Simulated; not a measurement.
Molecule: sum formula H$_{8}$Si$_{3}$O$_{4}$, charge 0, multiplicity 1. SMILES: O[Si](O)(O[SiH3])O[SiH3]
Coordinates optimised at B3LYP-D3(BJ)/def2-TZVP:
```xyz
15

O     -0.7783    -1.9562     0.1657
Si    -0.0314    -0.6067    -0.3757
O      0.6370    -0.7764    -1.8578
O     -1.1750     0.5391    -0.4119
Si    -2.4847     1.1025     0.4054
O      1.1916    -0.2169     0.6115
Si     2.5760     0.6652     0.6892
H     -0.2366    -2.7183     0.3835
H      0.0507    -0.8790    -2.6110
H     -3.6821     0.3091     0.0511
H     -2.2547     1.0251     1.8658
H     -2.6913     2.5119     0.0092
H      3.6933    -0.0921     0.0833
H      2.8687     0.9200     2.1158
H      2.4087     1.9529    -0.0218
```
Charge 0, spin multiplicity 1.


Quantity: enthalpy of formation at 298 K (from the atomisation energy, B3LYP-D3(BJ)/def2-TZVP harmonic zero-point and thermal terms from the program, and the atoms' enthalpies of formation in the G2/97 table, which holds older values for B and Si; no spin-orbit terms, and no core term in the frozen-core levels), in kcal/mol. Correlated levels leave the core frozen unless marked. Open shells are spin-unrestricted. No spin-orbit coupling. No relativistic terms. The coupled-cluster limit lacks core correlation, which all-electron functionals hold. Basis-set limits of correlation are two-point, X^-3; Hartree-Fock from the larger set.

```json
[
 {"level": "HF/6-31G*", "program": "unnamed code", "enthalpy of formation at 298 K (kcal/mol)": "60.1"},
 {"level": "BLYP-D4/def2-TZVPD", "program": "unnamed code + dftd4", "enthalpy of formation at 298 K (kcal/mol)": "-334.0"}
]
```

### Question
What does CCSD(T)/CBS(cc-pV(T+d)Z,cc-pV(Q+d)Z) give?

### Answer
-359.1 kcal/mol
